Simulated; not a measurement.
`C=C(N)Cl` + H₂ → `C=CCl` + NH₃  (hydrogenolysis of a C–N bond)

Computed with an electronic-structure code on PBE0-D4/def2-TZVP structures; ΔE is electronic, products minus reactants. CCSD(T)/CBS adds triple-zeta CCSD(T) − MP2 to the extrapolated MP2 energy (def2 sets, frozen cores). This one scheme is used for every species. Functionals use def2-TZVPP. B3LYP here is the variant with VWN-RPA as its local correlation; programs differ in this. One conformer a species, not always the lowest.

`C=C(N)Cl`:

Z-matrix (Å, degrees):
```
C
C 1 1.330
H 1 1.078 2 121.1
H 1 1.083 2 120.1 3 -178.8
N 2 1.378 1 127.5 3 173.9
Cl 2 1.734 1 120.5 3 -2.4
H 5 1.007 2 115.0 1 148.5
H 5 1.008 2 114.1 1 15.3
```

H₂:

```xyz
2

H    -0.254   -0.033    0.271
H     0.254    0.033   -0.271
```

`C=CCl`:

Cartesian coordinates in Å:
```
C 0.434 -0.549 0.235
C -0.430 0.403 -0.066
Cl -0.269 1.431 -1.436
H 1.310 -0.744 -0.369
H 0.268 -1.159 1.115
H -1.313 0.618 0.521
```

NH₃:

```xyz
4

N     0.013   -0.007   -0.281
H     0.057    0.941    0.072
H    -0.847   -0.415    0.066
H     0.777   -0.518    0.143
```

CCSD(T)/CBS gives -15.2 kcal/mol.

**Question.** Another level gave -12.9 kcal/mol. Which?
A. r2SCAN-D4/def2-TZVPP
B. r2SCAN0-D4/def2-TZVPP
C. LC-ωPBE/def2-TZVPP
D. B3LYP/def2-TZVPP

**Answer.** B. r2SCAN0-D4 -12.9, LC-ωPBE -14.0, B3LYP -15.1, r2SCAN-D4 -11.8 kcal/mol.

Largest T1 diagnostic among the species: 0.011.

The D4 term adds +1.9 kcal/mol with B3LYP and +1.0 kcal/mol with PBE0; it sums over pairs of atoms, weighted by their polarisabilities, and B3LYP, whose exchange is more repulsive, gets the larger term. From r2SCAN to r2SCAN0 (25 % exact exchange), in def2-TZVPP and without D4, ΔE moves by −1.1 kcal/mol.

CCSD(T)/CBS has its own doubt, a few kJ/mol and more with outer-core shells, so smaller differences from it don't rank the levels.

Wall times of runs on species here (2 to 8 atoms): PBE0-D4/def2-TZVPP single point (4 runs), 0.05 to 2.7 s each; LC-wPBE/def2-TZVPP single point (3 runs), 0.55 to 2.4 s each; r2SCAN0-D4/def2-TZVPP single point (4 runs), 0.15 to 4.9 s each; CCSD(T)/def2-TZVPP single point (4 runs), 0.1 to 59 s each; PBE0-D4/def2-TZVP relaxation (4 runs), 0.15 to 21 s each; PBE0-D4/def2-TZVP vibrational analysis (4 runs), 0.15 to 98 s each. They ran on 2 to 4 threads of various AMD EPYC, Arm Neoverse and Intel Xeon processors (where recorded). Some hosts were shared with other jobs. The program was a development build.
